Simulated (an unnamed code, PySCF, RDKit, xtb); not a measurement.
# C2H4F+: a search for the lowest isomer, part 2 of 2

Only the formula C2H4F+ is given (charge +1). Aim: find the structure of lowest free energy at 298.15 K, then its properties.

xtb, the unnamed code and PySCF; isolated molecules. The steps go on from the part before.

### 12 Density, orbitals and dipole (PBE0/def2-TZVPD)

Input file input.yaml:

```yaml
crystal:
  periodic: [false, false, false]
  atoms:
    - {symbol: C, position_ang: [0.927064, 1.238943, -0.106575]}
    - {symbol: C, position_ang: [-0.180577, 0.346662, -0.065005]}
    - {symbol: F, position_ang: [-0.981903, 0.342413, 0.890478]}
    - {symbol: H, position_ang: [1.010908, 1.904953, 0.761296]}
    - {symbol: H, position_ang: [-0.414663, -0.393015, -0.852898]}
    - {symbol: H, position_ang: [1.840768, 0.621998, -0.267637]}
    - {symbol: H, position_ang: [0.863382, 1.794067, -1.070851]}
basis:
  gaussian: {orbitals: def2-TZVPD}
total_charge: 1
hamiltonian: {xc: {name: PBE0}}
output: {forces: true, orbitals: {seedname: orbitals}}
```

Run with:

```console
$ dft run input.yaml --threads 1 --pin off --max-ram 2610MiB --events-out events.jsonl --progress --plain --runs-dir runs
```

The log of the run (excerpt; [...] marks lines left out):

```text
Warning: RAYON_NUM_THREADS=1 ignored (pool sized by the plan → 1); use --threads N
Functional definition: PBE0
  name "PBE0"
[...]
749 factors; their error is unknown
[...]
mean field -4843.29887136 eV, -177.9879506167 hartree, gradient 8.4e-6 eV, S^2 0.000000; 0 other end points of the search recorded, 0 dependent functions left out
[...]
reference -4843.29889855 eV, -177.9879516156 hartree; 12, 12 occupied and 138, 138 virtual orbitals, 749 factors
Total energy: -4843.29889855 eV, -177.9879516156 hartree
Atom 0 at     0.927064     1.238943    -0.106575 Å, force     0.091044     0.123227     0.069678 eV/Å
Atom 1 at    -0.180577     0.346662    -0.065005 Å, force     0.123866    -0.148638    -0.364025 eV/Å
Atom 2 at    -0.981903     0.342413     0.890478 Å, force    -0.072444     0.008954     0.100551 eV/Å
Atom 3 at     1.010908     1.904953     0.761296 Å, force    -0.024227    -0.190034    -0.247586 eV/Å
Atom 4 at    -0.414663    -0.393015    -0.852898 Å, force     0.070724     0.220782     0.233994 eV/Å
Atom 5 at     1.840768     0.621998    -0.267637 Å, force    -0.186289     0.102337     0.029009 eV/Å
Atom 6 at     0.863382     1.794067    -1.070851 Å, force    -0.002674    -0.116628     0.178378 eV/Å
Dipole moment:     0.342351    -0.025972    -0.450170 e Å
```

Wall time 3.6 s (1 thread of Arm Neoverse V1, shared host).

### 13 Frequencies after a tight-binding relaxation (GFN2-xTB)

Input file start.xyz:

```xyz
7
c512
C      0.927064     1.238943    -0.106575
C     -0.180577     0.346662    -0.065005
F     -0.981903     0.342413     0.890478
H      1.010908     1.904953     0.761296
H     -0.414663    -0.393015    -0.852898
H      1.840768     0.621998    -0.267637
H      0.863382     1.794067    -1.070851
```

Run with:

```console
$ xtb start.xyz --gfn 2 --ohess tight --chrg 1
```

The log of the run (excerpt; [...] marks lines left out):

```text
* xtb version 6.7.1
[...]
          :  # basis functions                  16          :
[...]
          :  # electrons                        18          :
[...]
          :  Hamiltonian                  GFN2-xTB          :
[...]
          :  net charge                          1          :
          :  unpaired electrons                  0          :
[...]
   *** convergence criteria satisfied after 10 iterations ***
[...]
   *** GEOMETRY OPTIMIZATION CONVERGED AFTER 5 ITERATIONS ***
[...]
   *** convergence criteria satisfied after 3 iterations ***
[...]
         ::                     SUMMARY                     ::
         :::::::::::::::::::::::::::::::::::::::::::::::::::::
         :: total energy             -10.505920531246 Eh    ::
         :: gradient norm              0.000799639025 Eh/a0 ::
         :: HOMO-LUMO gap              3.361751524334 eV    ::
         ::.................................................::
         :: SCC energy               -10.618766286740 Eh    ::
         :: -> isotropic ES            0.134817959316 Eh    ::
         :: -> anisotropic ES         -0.014127657599 Eh    ::
         :: -> anisotropic XC          0.004318334405 Eh    ::
         :: -> dispersion             -0.001345992965 Eh    ::
         :: repulsion energy           0.112845755494 Eh    ::
         :: add. restraining           0.000000000000 Eh    ::
         :: total charge               1.000000000000 e     ::
         :::::::::::::::::::::::::::::::::::::::::::::::::::::
[...]
         9        2.0000           -0.7275156             -19.7967 (HOMO)
        10                         -0.6039735             -16.4350 (LUMO)
[...]
     #   Z          covCN         q      C6AA      α(0)
     1   6          3.751    -0.156    23.578     6.925
     2   6          2.689     0.248    22.830     7.820
     3   9          0.787     0.037     9.051     3.554
     4   1          0.924     0.183     1.189     1.705
     5   1          0.924     0.186     1.172     1.693
     6   1          0.922     0.250     0.877     1.465
     7   1          0.922     0.251     0.875     1.463
[...]
          | TOTAL ENERGY              -10.505920531246 Eh   |
          | TOTAL ENTHALPY            -10.449872630509 Eh   |
          | TOTAL FREE ENERGY         -10.479930157356 Eh   |
          | GRADIENT NORM               0.000799635965 Eh/α |
[...]
```

### 14 Electronic excitations (TD-CAM-B3LYP/def2-SVPD)

An in-house driver calls PySCF's response routines at TD-CAM-B3LYP/def2-SVPD; it has no typed input.

The log of the run:

```text
coarse grid: 5744 points
cycle   1  E = -177.8042708490  dE =  7.157e-01  |g| = 5.589e-01  |ddm| = 3.014e+00
cycle   2  E = -177.8019719209  dE =  2.299e-03  |g| = 6.560e-01  |ddm| = 1.089e+00
cycle   3  E = -177.8796745866  dE = -7.770e-02  |g| = 1.051e-01  |ddm| = 5.790e-01
cycle   4  E = -177.8813066587  dE = -1.632e-03  |g| = 2.439e-02  |ddm| = 9.152e-02
cycle   5  E = -177.8814211514  dE = -1.145e-04  |g| = 5.473e-03  |ddm| = 3.491e-02
cycle   6  E = -177.8814286659  dE = -7.514e-06  |g| = 1.342e-03  |ddm| = 9.224e-03
final grid: 55512 points
cycle   7  E = -177.9074897790  dE = -1.327e-05  |g| = 3.026e-03  |ddm| = 2.330e-02
cycle   8  E = -177.9074899617  dE = -1.827e-07  |g| = 3.075e-03  |ddm| = 7.040e-03
cycle   9  E = -177.9074918609  dE = -1.899e-06  |g| = 5.557e-04  |ddm| = 2.925e-03
cycle  10  E = -177.9074919075  dE = -4.654e-08  |g| = 7.699e-05  |ddm| = 4.087e-04
cycle  11  E = -177.9074919091  dE = -1.573e-09  |g| = 3.098e-05  |ddm| = 1.289e-04
cycle  12  E = -177.9074919093  dE = -2.299e-10  |g| = 4.755e-06  |ddm| = 3.802e-05
converged SCF energy = -177.9074919093

Static polarisability (au): isotropic 22.905, principal 18.321 21.596 28.798

Singlet excitations
state   eV       nm        f      main configurations
  1   5.8585    211.6   0.00006   H->L 0.84, H-2->L 0.15
  2   6.9051    179.6   0.00598   H-2->L 0.83, H->L 0.16
  3   7.8944    157.1   0.22609   H-1->L 0.97
  4   9.7537    127.1   0.01418   H-3->L 0.95
  5  11.2274    110.4   0.00206   H-5->L 0.99
  6  11.4852    108.0   0.05009   H-4->L 0.94
  7  12.2516    101.2   0.01382   H->L+1 0.79
  8  12.6091     98.3   0.11978   H-1->L+1 0.94

Triplet excitations (Tamm-Dancoff, eV): 5.2553 6.0595 6.4918
```

The roots found:

| excited state | energy (eV) | strength |
| --- | --- | --- |
| 1 | 5.859 | 0.0001 |
| 2 | 6.905 | 0.0060 |
| 3 | 7.894 | 0.2261 |
| 4 | 9.754 | 0.0142 |
| 5 | 11.227 | 0.0021 |
| 6 | 11.485 | 0.0501 |
| 7 | 12.252 | 0.0138 |
| 8 | 12.609 | 0.1198 |

### 15 NMR shieldings (GIAO PBE0/pcSseg-1)

An in-house driver calls PySCF's response routines at GIAO PBE0/pcSseg-1; it has no typed input.

The log of the run:

```text
coarse grid: 5744 points
cycle   1  E = -177.8116310095  dE =  6.694e-01  |g| = 5.166e-01  |ddm| = 2.082e+00
cycle   2  E = -177.7598354155  dE =  5.180e-02  |g| = 7.736e-01  |ddm| = 6.933e-01
cycle   3  E = -177.8702250399  dE = -1.104e-01  |g| = 9.711e-02  |ddm| = 3.783e-01
cycle   4  E = -177.8714050609  dE = -1.180e-03  |g| = 3.343e-02  |ddm| = 6.369e-02
cycle   5  E = -177.8716184318  dE = -2.134e-04  |g| = 6.052e-03  |ddm| = 2.822e-02
cycle   6  E = -177.8716273422  dE = -8.910e-06  |g| = 1.295e-03  |ddm| = 4.715e-03
final grid: 55512 points
cycle   7  E = -177.8938278989  dE = -1.246e-05  |g| = 5.403e-03  |ddm| = 1.144e-02
cycle   8  E = -177.8938259584  dE =  1.941e-06  |g| = 6.498e-03  |ddm| = 6.942e-03
cycle   9  E = -177.8938347307  dE = -8.772e-06  |g| = 1.383e-03  |ddm| = 3.790e-03
cycle  10  E = -177.8938350113  dE = -2.807e-07  |g| = 7.221e-05  |ddm| = 6.803e-04
cycle  11  E = -177.8938350121  dE = -7.405e-10  |g| = 4.270e-05  |ddm| = 6.653e-05
cycle  12  E = -177.8938350125  dE = -4.222e-10  |g| = 7.825e-06  |ddm| = 3.117e-05
converged SCF energy = -177.8938350125

GIAO shielding tensors (ppm)
atom      isotropic    diamagn.    paramagn.     s11        s22        s33       span
  0 C      138.971     254.976    -116.005     77.786    163.615    175.512     97.726
  1 C      -94.888     252.948    -347.836   -303.904    -61.349     80.591    384.495
  2 F      -89.619     468.670    -558.288   -383.785   -320.020    434.949    818.734
  3 H       26.809      26.136       0.673     23.270     25.528     31.630      8.361
  4 H       21.278      27.815      -6.537     18.121     20.014     25.701      7.580
  5 H       26.308      26.203       0.104     23.430     24.493     31.000      7.570
  6 H       26.321      24.857       1.465     23.423     24.505     31.036      7.614
```

Isotropic shieldings, averaged over atoms that the bond graph makes equivalent (absolute, not shifts):

```
     atoms  shielding (ppm)
        C1            139.0
        C2            -94.9
        F3            -89.6
H4, H6, H7            26.48
        H5            21.28
```

### 16 One electron fewer at the same geometry (PBE0/def2-TZVPD)

Changes to input.yaml since step 12:

```diff
@@ -12,4 +12,4 @@
   gaussian: {orbitals: def2-TZVPD}
-total_charge: 1
+total_charge: 2
+magnetization: {spin_polarized: true, initial_magnetization: 1}
 hamiltonian: {xc: {name: PBE0}}
-output: {forces: true, orbitals: {seedname: orbitals}}
```

Run with:

```console
$ dft run input.yaml --threads 1 --pin off --max-ram 2610MiB --events-out events.jsonl --progress --plain --runs-dir runs
```

The log of the run:

```text
Warning: RAYON_NUM_THREADS=1 ignored (pool sized by the plan → 1); use --threads N
[... 2 set-up lines as earlier in the session ...]
  parameter a = 0.25
  parameter kappa = 0.804
  parameter beta = 0.06672455060314922
  exchange = (1 - a)*pbe_x(kappa = kappa, mu = beta*pi^2/3) + a*exact_x
  correlation = pbe_c(beta = beta)
749 factors; their error is unknown
mean field evaluation 1: about -4808.2254 eV, gradient 6.7e1 eV
mean field evaluation 2: about -4760.2891 eV, gradient 1.3e2 eV
mean field evaluation 4: about -4821.6906 eV, gradient 1.0e1 eV
mean field evaluation 8: about -4822.2005 eV, gradient 8.8e-1 eV
mean field evaluation 16: about -4822.2134 eV, gradient 1.7e-2 eV
mean field evaluation 32: about -4822.2134 eV, gradient 1.4e-4 eV
mean field -4822.21336588 eV, -177.2130725826 hartree, gradient 9.8e-6 eV, S^2 0.754777; 4 other end points of the search recorded, 0 dependent functions left out
reference -4822.21338954 eV, -177.2130734521 hartree; 12, 11 occupied and 138, 139 virtual orbitals, 749 factors
Total energy: -4822.21338954 eV, -177.2130734521 hartree
```

It took 15 s on 1 thread of Arm Neoverse V1, shared host.

Difference from the parent: 21.09 eV.

### 17 One electron more at the same geometry (PBE0/def2-TZVPD)

Changes to input.yaml since step 16:

```diff
@@ -11,5 +11,10 @@
 basis:
-  gaussian: {orbitals: def2-TZVPD}
-total_charge: 2
-magnetization: {spin_polarized: true, initial_magnetization: 1}
-hamiltonian: {xc: {name: PBE0}}
+  gaussian:
+    orbitals: def2-TZVPD
+magnetization:
+  spin_polarized: true
+  initial_magnetization: 1
+hamiltonian:
+  xc: pbe0
+scf:
+  lower_state_search: off
```

Run with:

```console
$ dft run input.yaml --threads 1 --pin off --max-ram 2610MiB --events-out events.jsonl --progress --plain --runs-dir runs
```

The log of the run (excerpt; [...] marks lines left out):

```text
Warning: RAYON_NUM_THREADS=1 ignored (pool sized by the plan → 1); use --threads N
[... 2 set-up lines as earlier in the session ...]
[...]
749 factors; their error is unknown
[...]
mean field -4850.73741735 eV, -178.2613121398 hartree, gradient 6.0e-6 eV, S^2 0.755110; 0 other end points of the search recorded, 0 dependent functions left out
reference -4850.73745076 eV, -178.2613133675 hartree; 13, 12 occupied and 137, 138 virtual orbitals, 749 factors
Total energy: -4850.73745076 eV, -178.2613133675 hartree
Checks for a lower state left out: stability, starts, cluster_reference, orbital_swaps, neighbouring_geometries, increment
```

Run time: 3.3 s. Hardware: 1 thread of Arm Neoverse V1, shared host.

Parent less the species with the added electron: 7.44 eV.

### 18 The triplet at the same geometry (PBE0/def2-TZVPD)

Changes to input.yaml since step 17:

```diff
@@ -11,10 +11,5 @@
 basis:
-  gaussian:
-    orbitals: def2-TZVPD
-magnetization:
-  spin_polarized: true
-  initial_magnetization: 1
-hamiltonian:
-  xc: pbe0
-scf:
-  lower_state_search: off
+  gaussian: {orbitals: def2-TZVPD}
+total_charge: 1
+magnetization: {spin_polarized: true, initial_magnetization: 2}
+hamiltonian: {xc: pbe0}
```

Run with:

```console
$ dft run input.yaml --threads 1 --pin off --max-ram 2610MiB --events-out events.jsonl --progress --plain --runs-dir runs
```

The log of the run (excerpt; [...] marks lines left out):

```text
Warning: RAYON_NUM_THREADS=1 ignored (pool sized by the plan → 1); use --threads N
[... 7 set-up lines as earlier in the session ...]
749 factors; their error is unknown
mean field evaluation 1: about -4830.3007 eV, gradient 4.5e1 eV
mean field evaluation 2: about -4828.1255 eV, gradient 5.3e1 eV
mean field evaluation 4: about -4838.0334 eV, gradient 4.0e0 eV
mean field evaluation 8: about -4838.1124 eV, gradient 1.4e-1 eV
mean field evaluation 16: about -4838.1123 eV, gradient 5.4e-4 eV
mean field evaluation 32: about -4837.9398 eV, gradient 1.4e0 eV
mean field -4838.11228325 eV, -177.7973470190 hartree, gradient 1.8e-5 eV, S^2 2.005449; 4 other end points of the search recorded, 0 dependent functions left out
reference -4838.11231111 eV, -177.7973480429 hartree; 13, 11 occupied and 137, 139 virtual orbitals, 749 factors
Total energy: -4838.11231111 eV, -177.7973480429 hartree
```

Wall time 7.8 s (1 thread of Arm Neoverse V1, shared host).

It lies 5.19 eV above the singlet.

### 19 Stability of the closed-shell solution (PBE0/def2-SVP)

Input file input.py:

```python
from pyscf import gto, dft

mol = gto.Mole()
mol.atom = [
    ('C', (0.927064, 1.238943, -0.106575)),
    ('C', (-0.180577, 0.346662, -0.065005)),
    ('F', (-0.981903, 0.342413, 0.890478)),
    ('H', (1.010908, 1.904953, 0.761296)),
    ('H', (-0.414663, -0.393015, -0.852898)),
    ('H', (1.840768, 0.621998, -0.267637)),
    ('H', (0.863382, 1.794067, -1.070851)),
]
mol.max_memory = 1860
mol.verbose = 3
mol.basis = 'def2-svp'
mol.charge = 1
mol.spin = 0
mol.build()

mf = dft.RKS(mol)
mf.xc = 'pbe0'
mf = mf.density_fit(auxbasis='def2-universal-jkfit')
mf.max_cycle = 100
mf.grids.level = 3
mf.kernel()
if not mf.converged:
    mf = mf.newton().run(mf.mo_coeff, mf.mo_occ)

energy = mf.e_tot
print(f'total energy: {energy:.8f} hartree')
mo_i, mo_e, stable_i, stable_e = mf.stability(internal=True, external=True, return_status=True)
print('stable: internal', stable_i, 'external', stable_e)
```

Run with:

```console
$ OMP_NUM_THREADS=1 python input.py
```

The log of the run:

```text
converged SCF energy = -177.779766745684
total energy: -177.77976675 hartree
<class 'pyscf.df.df_jk.DFRKS'> wavefunction is stable in the internal stability analysis
<class 'pyscf.df.df_jk.DFRKS'> wavefunction is stable in the real -> complex stability analysis
<class 'pyscf.df.df_jk.DFRKS'> wavefunction is stable in the RHF/RKS -> UHF/UKS stability analysis
stable: internal True external True
```

### 20 What came out

What follows sums up all 2 parts.

```
                                                       quantity                                                                  value
                                         lowest structure found                                                   C[CH+]F, singlet, Cs
                                                  next finalist                           [CH2+]CF, triplet, 97.4 kcal/mol higher in G
                      share at equilibrium, among the finalists                                                                100.0 %
                                                         funnel  5 starts, 4 minima at GFN2-xTB, 7 screening runs, 3 relaxed, 2 ranked
harmonic wavenumbers, lowest and highest (PBE0-D3(BJ)/def2-SVP)                                                       73 and 3214 cm⁻¹
                            rotational constants, same geometry                                             1.807, 0.3323, 0.2954 cm⁻¹
                                  HOMO energy (PBE0/def2-TZVPD)                                                              -18.24 eV
                                  LUMO energy (PBE0/def2-TZVPD)                                                              -10.01 eV
                                HOMO–LUMO gap (PBE0/def2-TZVPD)                                                                8.22 eV
                     lowest excitation (TD-CAM-B3LYP/def2-SVPD)                                                    5.86 eV (f = 0.000)
                   strongest of the states computed, same level                                                    7.89 eV (f = 0.226)
            lowest triplet excitation, same level, Tamm-Dancoff                                                                5.26 eV
                                     vertical ionisation energy                                                               21.09 eV
                 vertical recombination energy (electron added)                                                                7.44 eV
                                  vertical triplet less singlet                                                               +5.19 eV
```

The search ends on `C[CH+]F`. The margin of 97.4 kcal/mol over the next finalist is beyond the usual error of the last level; it says nothing of structures that weren't ranked. r2SCAN-D4/def2-SVP, PBE0-D3(BJ)/def2-SVP, HF/def2-TZVPP and MP2/def2-TZVPP already put its bonding pattern lowest among the structures in one piece. Lowest found is not proven lowest: the search is finite, and each finalist counts with one conformer. Patterns outside the rules of the enumeration were met only by chance.
